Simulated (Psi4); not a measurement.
**C4H8O (ethyl vinyl ether): HF/3-21G**

What is the vertical singlet–triplet gap of C4H8O (ethyl vinyl ether) at HF/3-21G? 

The calculation is run with Psi4 1.11.

2 further runs of the same task are left out: 2 set aside as unsound or not needed.

## (1) The system as given

C4H8O has 13 atoms, charge 0, and is taken as a singlet. As SMILES, `C=COCC`. The shape is that of a PBE0-D4/def2-TZVP optimisation. This is one conformer, not always the lowest.

Bond lengths: C1–C2 1.330 Å, C2–O3 1.343 Å, O3–C4 1.415 Å, C4–C5 1.506 Å, C1–H6 1.081 Å, C1–H7 1.081 Å, C2–H8 1.085 Å, C4–H9 1.098 Å, C4–H10 1.097 Å, C5–H11 1.091 Å, C5–H12 1.092 Å, C5–H13 1.092 Å. Some angles: C1–C2–O3 128.2°, C2–O3–C4 116.8°, O3–C4–C5 108.2°, C1–C2–H8 121.6°, O3–C2–H8 110.2°, C2–C1–H6 118.6°, C2–C1–H7 123.6°, O3–C4–H9 109.3°, O3–C4–H10 109.3°, C5–C4–H9 111.2°.

## (2) Energy and gradient at HF/3-21G

calc.py

```python
import psi4

psi4.set_memory('1600 MB')
psi4.set_num_threads(1)
psi4.core.set_output_file('psi4.out', False)

m = psi4.geometry("""
0 1
C     -1.483900    -0.016700     1.648800
C     -0.811000    -1.000500     1.057900
O      0.079700    -0.912700     0.056400
C      0.349000     0.382600    -0.445700
C      1.365300     0.257100    -1.549500
H     -2.168100    -0.264800     2.447900
H     -1.385600     1.024600     1.375300
H     -0.934800    -2.035500     1.359300
H     -0.583600     0.829500    -0.813200
H      0.723000     1.016100     0.368600
H      2.290500    -0.184700    -1.175100
H      0.984800    -0.372200    -2.356100
H      1.595100     1.242500    -1.959900
symmetry c1
no_reorient
no_com
""")

psi4.set_options({
    'basis': '3-21G',
    'puream': True,
    'e_convergence': 1e-09,
    'd_convergence': 1e-08,
    'scf_type': 'pk',
})

e_tot = psi4.gradient("scf", molecule=m)
print('gradient / Eh bohr^-1')
print(e_tot.np.round(6))
```

Launch:

```console
python calc.py
```

psi4.out:

```text
gradient() will perform analytic gradient computation.

   => Loading Basis Set <=

    Name: 3-21G
    Role: ORBITAL
    Keyword: BASIS

         ---------------------------------------------------------
                                   SCF
                              RHF Reference
                        1 Threads,   1525 MiB Core
         ---------------------------------------------------------

  ==> Geometry <==

    Molecular point group: c1
    Full point group: C1

    Geometry (in Angstrom), charge = 0, multiplicity = 1:

       Center              X                  Y                   Z               Mass
    ------------   -----------------  -----------------  -----------------  -----------------
         C           -1.483900000000    -0.016700000000     1.648800000000    12.000000000000
         C           -0.811000000000    -1.000500000000     1.057900000000    12.000000000000
         O            0.079700000000    -0.912700000000     0.056400000000    15.994914619570
         C            0.349000000000     0.382600000000    -0.445700000000    12.000000000000
         C            1.365300000000     0.257100000000    -1.549500000000    12.000000000000
         H           -2.168100000000    -0.264800000000     2.447900000000     1.007825032230
         H           -1.385600000000     1.024600000000     1.375300000000     1.007825032230
         H           -0.934800000000    -2.035500000000     1.359300000000     1.007825032230
         H           -0.583600000000     0.829500000000    -0.813200000000     1.007825032230
         H            0.723000000000     1.016100000000     0.368600000000     1.007825032230
         H            2.290500000000    -0.184700000000    -1.175100000000     1.007825032230
         H            0.984800000000    -0.372200000000    -2.356100000000     1.007825032230
         H            1.595100000000     1.242500000000    -1.959900000000     1.007825032230

  Running in c1 symmetry.

  Rotational constants: A =      0.49779  B =      0.09354  C =      0.08114 [cm^-1]
  Rotational constants: A =  14923.49817  B =   2804.21390  C =   2432.47734 [MHz]
  Nuclear repulsion =  177.646947595350582

  Charge       = 0
  Multiplicity = 1
  Electrons    = 40
  Nalpha       = 20
  Nbeta        = 20

  ==> Algorithm <==

  SCF Algorithm Type is PK.
  DIIS enabled.
  MOM disabled.
  Fractional occupation disabled.
  Guess Type is SAD.
  Energy threshold   = 1.00e-09
  Density threshold  = 1.00e-08
  Integral threshold = 1.00e-12

  ==> Primary Basis <==

  Basis Set: 3-21G
    Blend: 3-21G
    Number of shells: 41
    Number of basis functions: 61
    Number of Cartesian functions: 61
    Spherical Harmonics?: true
    Max angular momentum: 1

  ==> Integral Setup <==

  Using in-core PK algorithm.
   Calculation information:
      Number of atoms:                  13
      Number of AO shells:              41
      Number of primitives:             69
      Number of atomic orbitals:        61
      Number of basis functions:        61

      Integral cutoff                 1.00e-12
      Number of threads:                 1

  Performing in-core PK
  Using 3577772 doubles for integral storage.
  We computed 315049 shell quartets total.
  Whereas there are 371091 unique shell quartets.

  ==> DiskJK: Disk-Based J/K Matrices <==

    J tasked:                  Yes
    K tasked:                  Yes
    wK tasked:                  No
    Memory [MiB]:             1144
    Schwarz Cutoff:          1E-12

  Minimum eigenvalue in the overlap matrix is 1.2530173530E-02.
  Reciprocal condition number of the overlap matrix is 2.8525033879E-03.
    Using symmetric orthogonalization.

  ==> Pre-Iterations <==

  SCF Guess: Superposition of Atomic Densities via on-the-fly atomic UHF (no occupation information).

   -------------------------
    Irrep   Nso     Nmo
   -------------------------
     A         61      61
   -------------------------
    Total      61      61
   -------------------------

  ==> Iterations <==

                        Total Energy        Delta E     RMS |[F,P]|

   @RHF iter SAD:  -228.72030743767090   -2.28720e+02   0.00000e+00
   @RHF iter   1:  -229.60276067963113   -8.82453e-01   5.68794e-03 ADIIS/DIIS
   @RHF iter   2:  -229.66779476823319   -6.50341e-02   2.12807e-03 ADIIS/DIIS
   @RHF iter   3:  -229.67577328810265   -7.97852e-03   4.83769e-04 ADIIS/DIIS
   @RHF iter   4:  -229.67648174708808   -7.08459e-04   1.38385e-04 ADIIS/DIIS
   @RHF iter   5:  -229.67653055154071   -4.88045e-05   3.84702e-05 DIIS
   @RHF iter   6:  -229.67653827089225   -7.71935e-06   1.68402e-05 DIIS
   @RHF iter   7:  -229.67653927847090   -1.00758e-06   5.74276e-06 DIIS
   @RHF iter   8:  -229.67653944715767   -1.68687e-07   1.49180e-06 DIIS
   @RHF iter   9:  -229.67653945611821   -8.96054e-09   5.09396e-07 DIIS
   @RHF iter  10:  -229.67653945718655   -1.06834e-09   1.35830e-07 DIIS
   @RHF iter  11:  -229.67653945728350   -9.69465e-11   2.45521e-08 DIIS
   @RHF iter  12:  -229.67653945728662   -3.12639e-12   5.31842e-09 DIIS
  Energy and wave function converged.

  ==> Post-Iterations <==

    Orbital Energies [Eh]
    ---------------------

    Doubly Occupied:

       1A    -20.480801     2A    -11.237989     3A    -11.229366
       4A    -11.161874     5A    -11.151411     6A     -1.416035
       7A     -1.053932     8A     -1.002398     9A     -0.872078
      10A     -0.766635    11A     -0.690076    12A     -0.670015
      13A     -0.651077    14A     -0.555414    15A     -0.552976
      16A     -0.546687    17A     -0.514415    18A     -0.479378
      19A     -0.473232    20A     -0.338815

    Virtual:

      21A      0.210356    22A      0.274077    23A      0.296123
      24A      0.306742    25A      0.321490    26A      0.323811
      27A      0.356463    28A      0.369191    29A      0.377599
      30A      0.414170    31A      0.462062    32A      0.542529
      33A      0.595351    34A      0.895368    35A      0.916539
      36A      0.934135    37A      0.978375    38A      0.986968
      39A      1.026725    40A      1.050746    41A      1.074521
      42A      1.109674    43A      1.130680    44A      1.158322
      45A      1.226112    46A      1.325099    47A      1.329782
      48A      1.350534    49A      1.365634    50A      1.366364
      51A      1.406563    52A      1.516823    53A      1.590233
      54A      1.646078    55A      1.902464    56A      1.960916
      57A      1.985460    58A      2.143748    59A      2.309663
      60A      2.506620    61A      3.621781

    Final Occupation by Irrep:
              A
    DOCC [    20 ]
    NA   [    20 ]
    NB   [    20 ]

  @RHF Final Energy:  -229.67653945728662

   => Energetics <=

    Nuclear Repulsion Energy =            177.6469475953505821
    One-Electron Energy =                -662.9577627094982972
    Two-Electron Energy =                 255.6342756568610923
    Total Energy =                       -229.6765394572866228

Computation Completed

Properties will be evaluated at   0.000000,   0.000000,   0.000000 [a0]

Properties computed using the SCF density matrix

 Multipole Moments:

 ------------------------------------------------------------------------------------
     Multipole            Electronic (a.u.)      Nuclear  (a.u.)        Total (a.u.)
 ------------------------------------------------------------------------------------

 L = 1.  Multiply by 2.5417464519 to convert [e a0] to [Debye]
 Dipole X            :          4.3995716           -4.3930463            0.0065253
 Dipole Y            :         16.1308329          -15.7057028            0.4251301
 Dipole Z            :         -7.5694931            7.4965435           -0.0729496
 Magnitude           :                                                    0.4313929

 ------------------------------------------------------------------------------------

	total time  =          2 seconds =       0.03 minutes

         ------------------------------------------------------------
                                   SCF GRAD
         ------------------------------------------------------------

  ==> Geometry <==

    Molecular point group: c1
    Full point group: C1

    Geometry (in Angstrom), charge = 0, multiplicity = 1:

       Center              X                  Y                   Z               Mass
    ------------   -----------------  -----------------  -----------------  -----------------
         C           -1.483900000000    -0.016700000000     1.648800000000    12.000000000000
         C           -0.811000000000    -1.000500000000     1.057900000000    12.000000000000
         O            0.079700000000    -0.912700000000     0.056400000000    15.994914619570
         C            0.349000000000     0.382600000000    -0.445700000000    12.000000000000
         C            1.365300000000     0.257100000000    -1.549500000000    12.000000000000
         H           -2.168100000000    -0.264800000000     2.447900000000     1.007825032230
         H           -1.385600000000     1.024600000000     1.375300000000     1.007825032230
         H           -0.934800000000    -2.035500000000     1.359300000000     1.007825032230
         H           -0.583600000000     0.829500000000    -0.813200000000     1.007825032230
         H            0.723000000000     1.016100000000     0.368600000000     1.007825032230
         H            2.290500000000    -0.184700000000    -1.175100000000     1.007825032230
         H            0.984800000000    -0.372200000000    -2.356100000000     1.007825032230
         H            1.595100000000     1.242500000000    -1.959900000000     1.007825032230

  Nuclear repulsion =  177.646947595350582

  ==> Basis Set <==

  Basis Set: 3-21G
    Blend: 3-21G
    Number of shells: 41
    Number of basis functions: 61
    Number of Cartesian functions: 61
    Spherical Harmonics?: true
    Max angular momentum: 1

  ==> DirectJKGrad: Integral-Direct SCF Gradients <==

    Gradient:                    1
    J tasked:                  Yes
    K tasked:                  Yes
    wK tasked:                  No
    Integrals threads:           1
    Schwarz Cutoff:          1E-12

  -Total Gradient:
     Atom            X                  Y                   Z
    ------   -----------------  -----------------  -----------------
       1       -0.003551568111     0.008181390672     0.002579938141
       2        0.023100520908     0.006803416349    -0.026762847230
       3       -0.008075641748     0.007973689395     0.007689154089
       4        0.003248336235    -0.024929289017     0.000494249202
       5       -0.011410395957     0.000464326648     0.012537108210
       6       -0.004729159034    -0.003227457407     0.005812440452
       7        0.001921528052     0.008403265431    -0.003431994446
       8        0.000069104396    -0.010173249895     0.001568637652
       9       -0.008298587103     0.002546321228    -0.001924290779
      10        0.002189679674     0.004031012429     0.007550087141
      11        0.006154513148    -0.001939116583     0.001314123302
      12       -0.001525722842    -0.003063240636    -0.005649768332
      13        0.000907392382     0.004928931385    -0.001776837400

	total time  =          1 seconds =       0.02 minutes
```

Standard output:

```text
gradient / Eh bohr^-1
[[-3.5520e-03  8.1810e-03  2.5800e-03]
 [ 2.3101e-02  6.8030e-03 -2.6763e-02]
 [-8.0760e-03  7.9740e-03  7.6890e-03]
 [ 3.2480e-03 -2.4929e-02  4.9400e-04]
 [-1.1410e-02  4.6400e-04  1.2537e-02]
 [-4.7290e-03 -3.2270e-03  5.8120e-03]
 [ 1.9220e-03  8.4030e-03 -3.4320e-03]
 [ 6.9000e-05 -1.0173e-02  1.5690e-03]
 [-8.2990e-03  2.5460e-03 -1.9240e-03]
 [ 2.1900e-03  4.0310e-03  7.5500e-03]
 [ 6.1550e-03 -1.9390e-03  1.3140e-03]
 [-1.5260e-03 -3.0630e-03 -5.6500e-03]
 [ 9.0700e-04  4.9290e-03 -1.7770e-03]]
```

It took 3.6 s on 1 thread of Intel Xeon Platinum 8259CL at 2.50GHz (Skylake/Cascade Lake), shared host; peak memory 0.2 GiB.

(Part 1 of 2 ends here.)
